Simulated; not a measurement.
System: arsenic atom, As, charge 0, multiplicity 4.

Basis-set convergence of Hartree-Fock and MP2 correlation energies (hartree) with the program. Correlated levels leave the core frozen unless marked. Open shells are spin-unrestricted. Spin-orbit coupling is left out. Frozen are the shells of the preceding noble gas and the d and f shells that filled before the atom's block. Non-relativistic.

```
basis    functions        E(HF)  E(corr, MP2)
-------  ---------  -----------  ------------
cc-pVDZ         27  -2234.16688      -0.05471
cc-pVTZ         43  -2234.23714      -0.07141
cc-pVQZ         68  -2234.23956      -0.07664
cc-pV5Z        104  -2234.23980      -0.07922
```

Extrapolating the two largest sets (X = 4 and 5) as X^-3: E(corr) = (125·(-0.07922) - 64·(-0.07664))/61 = -0.0819 Eh, an estimate of the basis-set limit. The largest set recovers 96.7 % of it, the smallest 66.8 %.
